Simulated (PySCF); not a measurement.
# C₃H₄F₂: core binding energies at several levels of theory, part 2 of 3

PySCF 2.14.0. Atoms count from 0.

### 6 Core holes by ΔSCF: PBE, X2C

What the job is given:

```
{"job": {"kind": "xps", "xc": "PBE"}, "charge": 0, "multiplicity": 1}
C      1.045430     0.374915     0.870989
C      0.372531     0.275429    -0.266660
F      0.810375     0.814860    -1.408446
C     -0.932563    -0.420846    -0.480917
F     -1.386469    -0.978058     0.675619
H      0.636038    -0.085740     1.769070
H      1.994838     0.909962     0.913953
H     -0.806626    -1.205711    -1.248892
H     -1.675461     0.303076    -0.862598
```

With the program's defaults for keys left out, this is: delta-SCF UKS PBE, pcX-2 on the ionised atom, pcseg-1 elsewhere, spin-free X2C.

The log of the run:

```text
ground state, core basis on atom 0 (C), 121 functions
  cycle   1  E = -316.13146916  |g| = 6.02e-01
  cycle   2  E = -315.92680235  |g| = 1.12e+00
  cycle   3  E = -316.19124215  |g| = 2.18e-01
  cycle   4  E = -316.20331982  |g| = 6.18e-02
  cycle   5  E = -316.20389230  |g| = 2.86e-02
  cycle   6  E = -316.20406369  |g| = 3.54e-03
  cycle   7  E = -316.20406539  |g| = 6.87e-04
  cycle   8  E = -316.20406707  |g| = 3.50e-04
  E(ground) = -316.20387561 Eh
hole in C 1s of atom 0
  cycle   1  E = -304.99700669  |g| = 1.52e+00
  cycle   2  E = -303.98724329  |g| = 2.05e+00
  cycle   3  E = -305.45543451  |g| = 5.01e-01
  cycle   4  E = -305.49434801  |g| = 4.26e-01
  cycle   5  E = -305.55176538  |g| = 9.97e-02
  cycle   6  E = -305.55567924  |g| = 2.67e-02
  cycle   7  E = -305.55600616  |g| = 5.86e-03
  cycle   8  E = -305.55602069  |g| = 3.32e-03
  cycle   9  E = -305.55602622  |g| = 8.46e-04
  cycle  10  E = -305.55602607  |g| = 5.61e-04
  cycle  11  E = -305.55602616  |g| = 2.03e-04
  E(ion) = -305.55580680 Eh   <S^2> = 0.7658   hole on atom = 1.000   binding energy = 289.749 eV
ground state, core basis on atom 1 (C), 121 functions
  cycle   1  E = -316.20812857  |g| = 7.95e-02
  cycle   2  E = -316.20709783  |g| = 7.54e-02
  cycle   3  E = -316.20761511  |g| = 5.57e-02
  cycle   4  E = -316.20831951  |g| = 1.82e-02
  cycle   5  E = -316.20839087  |g| = 1.28e-03
  cycle   6  E = -316.20838966  |g| = 3.97e-04
  E(ground) = -316.20849587 Eh
hole in C 1s of atom 1
  cycle   1  E = -304.91121918  |g| = 1.53e+00
  cycle   2  E = -302.39177907  |g| = 2.72e+00
  cycle   3  E = -305.12743950  |g| = 9.25e-01
  cycle   4  E = -305.36325021  |g| = 5.12e-01
  cycle   5  E = -305.44674471  |g| = 2.06e-01
  cycle   6  E = -305.45983956  |g| = 8.45e-02
  cycle   7  E = -305.46250489  |g| = 2.46e-02
  cycle   8  E = -305.46278845  |g| = 5.12e-03
  cycle   9  E = -305.46280374  |g| = 1.97e-03
  cycle  10  E = -305.46280630  |g| = 1.19e-03
  cycle  11  E = -305.46280678  |g| = 3.01e-04
  E(ion) = -305.46287036 Eh   <S^2> = 0.7752   hole on atom = 1.000   binding energy = 292.403 eV
ground state, core basis on atom 2 (F), 121 functions
  cycle   1  E = -316.25257726  |g| = 1.40e-01
  cycle   2  E = -316.25147488  |g| = 9.77e-02
  cycle   3  E = -316.25153363  |g| = 9.61e-02
  cycle   4  E = -316.25288056  |g| = 1.15e-02
  cycle   5  E = -316.25291459  |g| = 1.67e-03
  cycle   6  E = -316.25291509  |g| = 4.30e-04
  E(ground) = -316.25278871 Eh
hole in F 1s of atom 2
  cycle   1  E = -289.90689532  |g| = 2.61e+00
  cycle   2  E = -289.08122020  |g| = 2.62e+00
  cycle   3  E = -290.35635361  |g| = 9.61e-01
  cycle   4  E = -290.57363367  |g| = 6.98e-01
  cycle   5  E = -290.80512644  |g| = 1.06e-01
  cycle   6  E = -290.80834102  |g| = 6.64e-02
  cycle   7  E = -290.81037392  |g| = 1.60e-02
  cycle   8  E = -290.81046665  |g| = 3.98e-03
  cycle   9  E = -290.81047273  |g| = 6.68e-04
  cycle  10  E = -290.81047380  |g| = 2.37e-04
  E(ion) = -290.81049218 Eh   <S^2> = 0.7543   hole on atom = 1.000   binding energy = 692.320 eV
ground state, core basis on atom 3 (C), 121 functions
  cycle   1  E = -316.20512546  |g| = 9.26e-02
  cycle   2  E = -316.20350557  |g| = 1.16e-01
  cycle   3  E = -316.20550662  |g| = 3.46e-02
  cycle   4  E = -316.20569446  |g| = 7.39e-03
  cycle   5  E = -316.20570728  |g| = 2.16e-03
  cycle   6  E = -316.20570872  |g| = 5.48e-04
  cycle   7  E = -316.20570851  |g| = 9.07e-05
  E(ground) = -316.20604477 Eh
hole in C 1s of atom 3
  cycle   1  E = -304.90460623  |g| = 1.52e+00
  cycle   2  E = -301.82574411  |g| = 2.76e+00
  cycle   3  E = -304.98442760  |g| = 1.08e+00
  cycle   4  E = -305.35341686  |g| = 4.94e-01
  cycle   5  E = -305.42372591  |g| = 2.09e-01
  cycle   6  E = -305.43315625  |g| = 1.29e-01
  cycle   7  E = -305.44135716  |g| = 3.73e-02
  cycle   8  E = -305.44201326  |g| = 6.62e-03
  cycle   9  E = -305.44202377  |g| = 4.17e-03
  cycle  10  E = -305.44203052  |g| = 4.38e-04
  E(ion) = -305.44236072 Eh   <S^2> = 0.7614   hole on atom = 1.000   binding energy = 292.895 eV
ground state, core basis on atom 4 (F), 121 functions
  cycle   1  E = -316.25285034  |g| = 1.39e-01
  cycle   2  E = -316.25196991  |g| = 8.70e-02
  cycle   3  E = -316.25165779  |g| = 9.52e-02
  cycle   4  E = -316.25305836  |g| = 1.68e-02
  cycle   5  E = -316.25313113  |g| = 1.07e-03
  cycle   6  E = -316.25313344  |g| = 3.61e-04
  E(ground) = -316.25292192 Eh
hole in F 1s of atom 4
  cycle   1  E = -289.92756046  |g| = 2.61e+00
  cycle   2  E = -288.21894478  |g| = 2.77e+00
  cycle   3  E = -290.03661969  |g| = 1.23e+00
  cycle   4  E = -290.75119341  |g| = 4.18e-01
  cycle   5  E = -290.75039242  |g| = 3.57e-01
  cycle   6  E = -290.81353559  |g| = 1.15e-01
  cycle   7  E = -290.81898783  |g| = 3.70e-02
  cycle   8  E = -290.81947304  |g| = 4.45e-03
  cycle   9  E = -290.81948199  |g| = 1.03e-03
  cycle  10  E = -290.81948247  |g| = 2.82e-04
  E(ion) = -290.81939997 Eh   <S^2> = 0.7543   hole on atom = 1.000   binding energy = 692.081 eV
```

Wall time 9.4 s (1 thread of Intel Xeon 6975P-C, shared host); peak memory 0.46 GiB.

The holes in one table. −ε is the ground-state orbital energy:

| hole | stands for | environment | ΔSCF (eV) | −ε (eV) | ⟨S²⟩ |
| --- | --- | --- | --- | --- | --- |
| C1s on C0 | C0 | terminal =CH2 carbon | 289.75 | 269.1 | 0.766 |
| C1s on C1 | C1 | fully substituted alkene carbon bonded to F | 292.40 | 271.5 | 0.775 |
| F1s on F2 | F2 | vinylic fluorine | 692.32 | 661.3 | 0.754 |
| C1s on C3 | C3 | allylic sp3 CH2 bonded to F | 292.89 | 271.6 | 0.761 |
| F1s on F4 | F4 | fluorine on an sp3 carbon | 692.08 | 660.7 | 0.754 |

### 7 Core holes by ΔSCF: HF, X2C

The job, as its differences from that of step 6:

```diff
@@ -1,2 +1,2 @@
-{"job": {"kind": "xps", "xc": "PBE"}, "charge": 0, "multiplicity": 1}
+{"job": {"kind": "xps", "xc": "HF"}, "charge": 0, "multiplicity": 1}
 C      1.045430     0.374915     0.870989
```

With the program's defaults for keys left out, this is: delta-SCF UKS HF, pcX-2 on the ionised atom, pcseg-1 elsewhere, spin-free X2C.

The log of the run:

```text
ground state, core basis on atom 0 (C), 121 functions
  cycle   1  E = -314.80258195  |g| = 6.91e-01
  cycle   2  E = -314.88585229  |g| = 4.06e-01
  cycle   3  E = -314.91641536  |g| = 6.22e-02
  cycle   4  E = -314.91770376  |g| = 1.60e-02
  cycle   5  E = -314.91779218  |g| = 4.24e-03
  cycle   6  E = -314.91780266  |g| = 1.48e-03
  cycle   7  E = -314.91780416  |g| = 6.31e-04
  cycle   8  E = -314.91780434  |g| = 1.66e-04
  E(ground) = -314.91780434 Eh
hole in C 1s of atom 0
  cycle   1  E = -303.67583528  |g| = 1.49e+00
  cycle   2  E = -304.01555879  |g| = 8.17e-01
  cycle   3  E = -304.23078160  |g| = 1.18e-01
  cycle   4  E = -304.23743270  |g| = 3.60e-02
  cycle   5  E = -304.23846207  |g| = 2.03e-02
  cycle   6  E = -304.23945190  |g| = 1.31e-02
  cycle   7  E = -304.23993980  |g| = 9.11e-03
  cycle   8  E = -304.24035045  |g| = 6.04e-03
  cycle   9  E = -304.24058666  |g| = 2.16e-03
  cycle  10  E = -304.24060915  |g| = 1.02e-03
  cycle  11  E = -304.24061213  |g| = 4.29e-04
  E(ion) = -304.24061213 Eh   <S^2> = 0.8520   hole on atom = 1.000   binding energy = 290.541 eV
ground state, core basis on atom 1 (C), 121 functions
  cycle   1  E = -314.92516145  |g| = 3.52e-02
  cycle   2  E = -314.92532994  |g| = 9.30e-03
  cycle   3  E = -314.92534672  |g| = 4.60e-03
  cycle   4  E = -314.92535133  |g| = 5.49e-04
  cycle   5  E = -314.92535150  |g| = 2.43e-04
  E(ground) = -314.92535150 Eh
hole in C 1s of atom 1
  cycle   1  E = -303.58308125  |g| = 1.49e+00
  cycle   2  E = -303.86375749  |g| = 9.30e-01
  cycle   3  E = -304.13341363  |g| = 1.54e-01
  cycle   4  E = -304.14424499  |g| = 4.70e-02
  cycle   5  E = -304.14599577  |g| = 2.68e-02
  cycle   6  E = -304.14761434  |g| = 2.02e-02
  cycle   7  E = -304.14908525  |g| = 1.67e-02
  cycle   8  E = -304.15099852  |g| = 1.31e-02
  cycle   9  E = -304.15253113  |g| = 5.06e-03
  cycle  10  E = -304.15269017  |g| = 1.84e-03
  cycle  11  E = -304.15269897  |g| = 8.34e-04
  cycle  12  E = -304.15270107  |g| = 4.32e-04
  E(ion) = -304.15270107 Eh   <S^2> = 1.0385   hole on atom = 1.000   binding energy = 293.139 eV
ground state, core basis on atom 2 (F), 121 functions
  cycle   1  E = -314.97102939  |g| = 4.09e-02
  cycle   2  E = -314.97115352  |g| = 1.04e-02
  cycle   3  E = -314.97116933  |g| = 5.45e-03
  cycle   4  E = -314.97117384  |g| = 7.65e-04
  cycle   5  E = -314.97117417  |g| = 2.08e-04
  E(ground) = -314.97117417 Eh
hole in F 1s of atom 2
  cycle   1  E = -288.62453978  |g| = 2.56e+00
  cycle   2  E = -289.28650971  |g| = 1.17e+00
  cycle   3  E = -289.51422145  |g| = 8.87e-02
  cycle   4  E = -289.51660743  |g| = 2.54e-02
  cycle   5  E = -289.51693013  |g| = 1.15e-02
  cycle   6  E = -289.51704936  |g| = 4.47e-03
  cycle   7  E = -289.51706661  |g| = 1.48e-03
  cycle   8  E = -289.51707050  |g| = 9.78e-04
  cycle   9  E = -289.51707335  |g| = 8.90e-04
  cycle  10  E = -289.51707627  |g| = 8.59e-04
  cycle  11  E = -289.51708256  |g| = 8.16e-04
  cycle  12  E = -289.51710951  |g| = 6.10e-04
  cycle  13  E = -289.51713230  |g| = 3.29e-04
  cycle  14  E = -289.51713429  |g| = 1.41e-04
  E(ion) = -289.51713429 Eh   <S^2> = 0.7733   hole on atom = 1.000   binding energy = 692.640 eV
ground state, core basis on atom 3 (C), 121 functions
  cycle   1  E = -314.92023825  |g| = 6.03e-02
  cycle   2  E = -314.92062760  |g| = 3.36e-02
  cycle   3  E = -314.92079875  |g| = 3.89e-03
  cycle   4  E = -314.92080279  |g| = 6.93e-04
  cycle   5  E = -314.92080304  |g| = 2.66e-04
  E(ground) = -314.92080304 Eh
hole in C 1s of atom 3
  cycle   1  E = -303.57722722  |g| = 1.48e+00
  cycle   2  E = -303.91853066  |g| = 7.79e-01
  cycle   3  E = -304.10341409  |g| = 1.53e-01
  cycle   4  E = -304.11166663  |g| = 4.74e-02
  cycle   5  E = -304.11276016  |g| = 1.86e-02
  cycle   6  E = -304.11337712  |g| = 1.17e-02
  cycle   7  E = -304.11376840  |g| = 5.59e-03
  cycle   8  E = -304.11385678  |g| = 3.21e-03
  cycle   9  E = -304.11389466  |g| = 2.46e-03
  cycle  10  E = -304.11392070  |g| = 2.13e-03
  cycle  11  E = -304.11394382  |g| = 2.02e-03
  cycle  12  E = -304.11396827  |g| = 1.98e-03
  cycle  13  E = -304.11400487  |g| = 1.93e-03
  cycle  14  E = -304.11414028  |g| = 1.68e-03
  cycle  15  E = -304.11428579  |g| = 1.44e-03
  cycle  16  E = -304.11423274  |g| = 1.26e-03
  cycle  17  E = -304.11428776  |g| = 1.71e-04
  cycle  18  E = -304.11428743  |g| = 1.56e-04
  E(ion) = -304.11428743 Eh   <S^2> = 0.8598   hole on atom = 1.000   binding energy = 294.060 eV
ground state, core basis on atom 4 (F), 121 functions
  cycle   1  E = -314.96988326  |g| = 3.92e-02
  cycle   2  E = -314.96997585  |g| = 9.17e-03
  cycle   3  E = -314.96998645  |g| = 4.91e-03
  cycle   4  E = -314.96999004  |g| = 5.96e-04
  cycle   5  E = -314.96999023  |g| = 1.63e-04
  E(ground) = -314.96999023 Eh
hole in F 1s of atom 4
  cycle   1  E = -288.64323395  |g| = 2.56e+00
  cycle   2  E = -289.30868514  |g| = 1.16e+00
  cycle   3  E = -289.52451998  |g| = 8.50e-02
  cycle   4  E = -289.52641510  |g| = 2.01e-02
  cycle   5  E = -289.52666022  |g| = 1.12e-02
  cycle   6  E = -289.52674332  |g| = 3.26e-03
  cycle   7  E = -289.52675326  |g| = 1.04e-03
  cycle   8  E = -289.52675422  |g| = 3.90e-04
  E(ion) = -289.52675422 Eh   <S^2> = 0.7613   hole on atom = 1.000   binding energy = 692.346 eV
```

It took 8.6 s on 1 thread of Intel Xeon 6975P-C, shared host; peak memory 0.46 GiB.

Binding energies by hole, beside the orbital energy of the ground state; the difference holds orbital relaxation and, for a density functional, its self-interaction error:

| hole | stands for | environment | ΔSCF (eV) | −ε (eV) | ⟨S²⟩ |
| --- | --- | --- | --- | --- | --- |
| C1s on C0 | C0 | terminal =CH2 carbon | 290.54 (doubtful) | 305.9 | 0.852 |
| C1s on C1 | C1 | fully substituted alkene carbon bonded to F | 293.14 (doubtful) | 308.6 | 1.038 |
| F1s on F2 | F2 | vinylic fluorine | 692.64 | 716.9 | 0.773 |
| C1s on C3 | C3 | allylic sp3 CH2 bonded to F | 294.06 (doubtful) | 308.7 | 0.860 |
| F1s on F4 | F4 | fluorine on an sp3 carbon | 692.35 | 716.4 | 0.761 |

Doubtful: the ion did not converge, its hole moved, or its ⟨S²⟩ is well above 0.75.

### 8 Core-electron binding energies: SCAN, X2C

The job, as its differences from that of step 7:

```diff
@@ -1,2 +1,2 @@
-{"job": {"kind": "xps", "xc": "HF"}, "charge": 0, "multiplicity": 1}
+{"job": {"kind": "xps", "basis": "pcX-1"}, "charge": 0, "multiplicity": 1}
 C      1.045430     0.374915     0.870989
```

Method: delta-SCF UKS SCAN, pcX-1 on the ionised atom, pcseg-1 elsewhere, spin-free X2C.

The log of the run:

```text
ground state, core basis on atom 0 (C), 100 functions
  cycle   1  E = -316.35938970  |g| = 5.84e-01
  cycle   2  E = -316.23627400  |g| = 9.69e-01
  cycle   3  E = -316.41588267  |g| = 1.53e-01
  cycle   4  E = -316.42149335  |g| = 5.35e-02
  cycle   5  E = -316.42198281  |g| = 2.24e-02
  cycle   6  E = -316.42208996  |g| = 2.85e-03
  cycle   7  E = -316.42209319  |g| = 8.11e-04
  cycle   8  E = -316.42209270  |g| = 4.94e-04
  E(ground) = -316.41960299 Eh
hole in C 1s of atom 0
  cycle   1  E = -305.17904373  |g| = 1.50e+00
  cycle   2  E = -304.51657381  |g| = 1.79e+00
  cycle   3  E = -305.64573629  |g| = 4.86e-01
  cycle   4  E = -305.70275569  |g| = 3.33e-01
  cycle   5  E = -305.73776149  |g| = 8.32e-02
  cycle   6  E = -305.74031726  |g| = 2.52e-02
  cycle   7  E = -305.74063750  |g| = 7.09e-03
  cycle   8  E = -305.74067548  |g| = 4.74e-03
  cycle   9  E = -305.74069682  |g| = 2.10e-03
  cycle  10  E = -305.74070212  |g| = 1.62e-03
  cycle  11  E = -305.74070479  |g| = 4.27e-04
  E(ion) = -305.73845202 Eh   <S^2> = 0.7815   hole on atom = 1.000   binding energy = 290.649 eV
ground state, core basis on atom 1 (C), 100 functions
  cycle   1  E = -316.42128799  |g| = 5.16e-02
  cycle   2  E = -316.41911768  |g| = 1.03e-01
  cycle   3  E = -316.42185863  |g| = 1.04e-02
  cycle   4  E = -316.42187898  |g| = 6.34e-03
  cycle   5  E = -316.42188477  |g| = 1.13e-03
  cycle   6  E = -316.42188569  |g| = 2.65e-04
  E(ground) = -316.41985990 Eh
hole in C 1s of atom 1
  cycle   1  E = -305.08233708  |g| = 1.51e+00
  cycle   2  E = -304.01202154  |g| = 2.11e+00
  cycle   3  E = -305.51506697  |g| = 5.49e-01
  cycle   4  E = -305.60038089  |g| = 2.87e-01
  cycle   5  E = -305.63499863  |g| = 1.04e-01
  cycle   6  E = -305.63859692  |g| = 4.09e-02
  cycle   7  E = -305.63927208  |g| = 1.10e-02
  cycle   8  E = -305.63938213  |g| = 7.09e-03
  cycle   9  E = -305.63947013  |g| = 5.08e-03
  cycle  10  E = -305.63952732  |g| = 3.33e-03
  cycle  11  E = -305.63956879  |g| = 2.01e-03
  cycle  12  E = -305.63958015  |g| = 5.83e-04
  cycle  13  E = -305.63958342  |g| = 1.44e-04
  E(ion) = -305.63778893 Eh   <S^2> = 0.8259   hole on atom = 1.000   binding energy = 293.395 eV
ground state, core basis on atom 2 (F), 100 functions
  cycle   1  E = -316.41849077  |g| = 4.24e-02
  cycle   2  E = -316.41791793  |g| = 5.58e-02
  cycle   3  E = -316.41863816  |g| = 1.73e-02
  cycle   4  E = -316.41870610  |g| = 8.59e-03
  cycle   5  E = -316.41872366  |g| = 1.39e-03
  cycle   6  E = -316.41872259  |g| = 3.32e-04
  E(ground) = -316.41788222 Eh
hole in F 1s of atom 2
  cycle   1  E = -290.04736738  |g| = 2.57e+00
  cycle   2  E = -289.68574704  |g| = 2.24e+00
  cycle   3  E = -290.64540370  |g| = 7.41e-01
  cycle   4  E = -290.77069472  |g| = 5.49e-01
  cycle   5  E = -290.92032928  |g| = 6.02e-02
  cycle   6  E = -290.92163264  |g| = 2.80e-02
  cycle   7  E = -290.92201981  |g| = 4.98e-03
  cycle   8  E = -290.92203177  |g| = 1.80e-03
  cycle   9  E = -290.92203447  |g| = 9.03e-04
  cycle  10  E = -290.92203607  |g| = 6.62e-04
  cycle  11  E = -290.92203789  |g| = 6.07e-04
  cycle  12  E = -290.92204173  |g| = 4.11e-04
  E(ion) = -290.92746721 Eh   <S^2> = 0.7575   hole on atom = 1.000   binding energy = 693.630 eV
ground state, core basis on atom 3 (C), 100 functions
  cycle   1  E = -316.42027061  |g| = 4.12e-02
  cycle   2  E = -316.41993123  |g| = 5.84e-02
  cycle   3  E = -316.42053385  |g| = 1.10e-02
  cycle   4  E = -316.42055449  |g| = 5.33e-03
  cycle   5  E = -316.42055963  |g| = 1.86e-03
  cycle   6  E = -316.42056045  |g| = 2.17e-04
  E(ground) = -316.41767156 Eh
hole in C 1s of atom 3
  cycle   1  E = -305.07864424  |g| = 1.50e+00
  cycle   2  E = -302.43517373  |g| = 2.50e+00
  cycle   3  E = -305.21668318  |g| = 1.01e+00
  cycle   4  E = -305.54785220  |g| = 4.30e-01
  cycle   5  E = -305.60511338  |g| = 1.79e-01
  cycle   6  E = -305.61350665  |g| = 9.04e-02
  cycle   7  E = -305.61746153  |g| = 3.07e-02
  cycle   8  E = -305.61793475  |g| = 6.54e-03
  cycle   9  E = -305.61795662  |g| = 4.42e-03
  cycle  10  E = -305.61796729  |g| = 1.87e-03
  cycle  11  E = -305.61797539  |g| = 1.06e-03
  cycle  12  E = -305.61798058  |g| = 8.47e-04
  cycle  13  E = -305.61798537  |g| = 6.79e-04
  cycle  14  E = -305.61799372  |g| = 3.00e-04
  E(ion) = -305.61616209 Eh   <S^2> = 0.7747   hole on atom = 1.000   binding energy = 293.924 eV
ground state, core basis on atom 4 (F), 100 functions
  cycle   1  E = -316.41806246  |g| = 4.57e-02
  cycle   2  E = -316.41785554  |g| = 4.66e-02
  cycle   3  E = -316.41833481  |g| = 1.51e-02
  cycle   4  E = -316.41836438  |g| = 8.29e-03
  cycle   5  E = -316.41838081  |g| = 1.97e-03
  cycle   6  E = -316.41838082  |g| = 2.82e-04
  E(ground) = -316.41733599 Eh
hole in F 1s of atom 4
  cycle   1  E = -290.07107823  |g| = 2.57e+00
  cycle   2  E = -288.62920270  |g| = 2.49e+00
  cycle   3  E = -290.25923063  |g| = 1.13e+00
  cycle   4  E = -290.89083506  |g| = 3.28e-01
  cycle   5  E = -290.89190975  |g| = 2.70e-01
  cycle   6  E = -290.92804501  |g| = 8.77e-02
  cycle   7  E = -290.93133414  |g| = 2.62e-02
  cycle   8  E = -290.93155766  |g| = 5.82e-03
  cycle   9  E = -290.93157215  |g| = 9.64e-04
  cycle  10  E = -290.93157208  |g| = 5.12e-04
  cycle  11  E = -290.93157232  |g| = 1.34e-04
  E(ion) = -290.93655234 Eh   <S^2> = 0.7563   hole on atom = 1.000   binding energy = 693.367 eV
```

It took 12 s on 1 thread of Intel Xeon 6975P-C, shared host; peak memory 0.46 GiB.

Binding energies by hole, beside the orbital energy of the ground state; the difference holds orbital relaxation and, for a density functional, its self-interaction error:

| hole | stands for | environment | ΔSCF (eV) | −ε (eV) | ⟨S²⟩ |
| --- | --- | --- | --- | --- | --- |
| C1s on C0 | C0 | terminal =CH2 carbon | 290.65 | 273.6 | 0.781 |
| C1s on C1 | C1 | fully substituted alkene carbon bonded to F | 293.40 | 276.2 | 0.826 |
| F1s on F2 | F2 | vinylic fluorine | 693.63 | 667.1 | 0.758 |
| C1s on C3 | C3 | allylic sp3 CH2 bonded to F | 293.92 | 276.3 | 0.775 |
| F1s on F4 | F4 | fluorine on an sp3 carbon | 693.37 | 666.4 | 0.756 |

[end of part 2 of 3]
